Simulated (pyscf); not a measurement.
## Routes from F–C•(F)–O–SiH₃ + HF

Candidate steps break at most two bonds and form at most two. Each was searched with GFN2-xTB (tblite) first. Optimised with ωB97X-D3(BJ)/def2-SVP in PySCF. Energies: ωB97M-D3(BJ)/def2-TZVP, kJ/mol, from the separated reactants, doublet surface; ΔG‡ with ideal gas, 1 atm, RRHO with modes under 100 cm⁻¹ raised to 100, one conformer, R ln 2 for chiral ones without a mode under 150 cm⁻¹.

```json
[
 {"products": "F–C(F)(F)–O–SiH₃ + H•", "type": "atom transfer", "ΔE‡": "190.6", "ΔE": "+34.4", "ΔG‡ 298 K": "219.6", "ΔG‡ 900 K": "307.0", "ν‡ (cm⁻¹)": "1884i"},
 {"products": "HO–SiH₃ + F–C•(F)–F", "type": "four-centre exchange", "ΔE‡": "255.9", "ΔE": "+12.6", "ΔG‡ 298 K": "293.1", "ΔG‡ 900 K": "372.8", "ν‡ (cm⁻¹)": "531i"}
]
```

Row 2: On the reactant side the descent ends in a complex (not fully relaxed), 17.5 kJ/mol under the separated species and 280.8 kJ/mol under the saddle at ωB97X-D3(BJ)/def2-TZVP. 

Under all of these lies the exit to O=C(F)–F + SiH₃• + HF (no saddle counted: cutting one bond, which may have a small barrier of its own, costs +93.9 kJ/mol at ωB97M-D3(BJ)). Plain bond fissions and candidates not yet searched are not listed, and one of them may be faster. Each barrier is that of the saddle found; lower ones may exist.
